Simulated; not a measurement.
Reaction: N2 (molecular nitrogen, SMILES N#N) → N2+ (parent SMILES N#N, doublet) + e-
Each species at its own B3LYP-D3(BJ)/def2-TZVP minimum.

Total energies in hartree. Open shells are spin-unrestricted; no spin-orbit coupling. Cores are frozen in correlated methods. No relativity. The determinant of N2+ (parent SMILES N#N, doublet) is a saddle point of the SCF energy; a lower one exists, which strains HF and MP2.

```csv
species,HF/cc-pVTZ,CCSD(T)/cc-pVTZ,HF/cc-pVQZ,CCSD(T)/cc-pVQZ,CCSDT(Q)/cc-pVQZ
1: N2 (SMILES N#N),-108.98466,-109.37349,-108.99234,-109.40415,-109.40563
"2: N2+ (parent SMILES N#N, doublet)",-108.40843,-108.80669,-108.41610,-108.83330,-108.83657
```

### Question
Work out the adiabatic ionisation energy (0 K, harmonic B3LYP-D3(BJ) zero-point energies) in eV: take Hartree-Fock from cc-pVQZ, extrapolate the CCSD(T) correlation energy as X^-3 (X = 3, 4), and add CCSDT(Q) - CCSD(T) in cc-pVQZ. The further terms named in the bracket sum to -0.00027 hartree. 1 hartree = 27.211 eV.

### Answer

Species 1: correlation (64·(-0.41181) - 27·(-0.38883))/37 = -0.42858; step -0.00148; E1 = -108.99234 + (-0.42858) + (-0.00148) = -109.42240
Species 2: correlation (64·(-0.41720) - 27·(-0.39826))/37 = -0.43102; step -0.00327; E2 = -108.41610 + (-0.43102) + (-0.00327) = -108.85039
-1·E1 +1·E2 -0.00027 = 0.57174 hartree = 15.56 eV. Measured: 15.58 eV (CCCBDB table in ASE). The composite differs from it by -0.02 eV; core, relativistic and spin-orbit terms are not in it.
